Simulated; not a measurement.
H$_{3}$Si, charge -1, singlet, at the geometry of the source list (a gas-phase anion, which may not be bound at this level); BCCD/3-21G.

Input for the program:
Input:
```yaml
crystal:
  periodic: [false, false, false]
  atoms:
    - {symbol: Si, position_ang: [0.21403400, 0.21403400, 0.21403400]}
    - {symbol: H, position_ang: [-0.64210100, -0.64210100, 1.07016900]}
    - {symbol: H, position_ang: [-0.64210100, 1.07016900, -0.64210100]}
    - {symbol: H, position_ang: [1.07016900, -0.64210100, -0.64210100]}
basis:
  gaussian:
    orbitals: 3-21G.json
total_charge: -1
magnetization: {spin_polarized: false}
correlation: {method: bccd}
```
The basis file holds 3-21G in the JSON format of the Basis Set Exchange.

It wrote (shortened):

```
Functional definition: HF
206 factors; integrals over basis functions are off by at most 2.9e-4 eV
mean field evaluation 1: about -7865.4508 eV, gradient 8.8e0 eV
mean field evaluation 2: about -7865.4492 eV, gradient 8.8e0 eV
mean field evaluation 4: about -7865.8657 eV, gradient 4.3e-1 eV
mean field evaluation 8: about -7865.8674 eV, gradient 1.6e-6 eV
mean field evaluation 16: about -7865.8672 eV, gradient 1.2e-1 eV
mean field -7865.86739907 eV, -289.0652952394 hartree, gradient 9.2e-7 eV, S^2 0.000000; 0 other end points of the search recorded, 0 dependent functions left out
5 core orbitals not correlated
reference -7865.86739907 eV, -289.0652952394 hartree; 4, 4 occupied and 10, 10 virtual orbitals, 206 factors
second order -1.57870200 eV of doubles, -0.00000000 eV of singles
cycle   1  -1.95429622 eV  change   -3.8e-1 eV  update   5.0e-2
cycle   2  -2.11840120 eV  change   -1.6e-1 eV  update   1.9e-2
cycle   3  -2.12002758 eV  change   -1.6e-3 eV  update   3.6e-3
cycle   4  -2.12058777 eV  change   -5.6e-4 eV  update   9.0e-4
cycle   5  -2.12046152 eV  change    1.3e-4 eV  update   2.7e-4
cycle   6  -2.12045211 eV  change    9.4e-6 eV  update   9.3e-5
cycle   7  -2.12047913 eV  change   -2.7e-5 eV  update   1.7e-5
cycle   8  -2.12047203 eV  change    7.1e-6 eV  update   4.1e-6
Total energy: -7867.98787110 eV, -289.1432211492 hartree
```
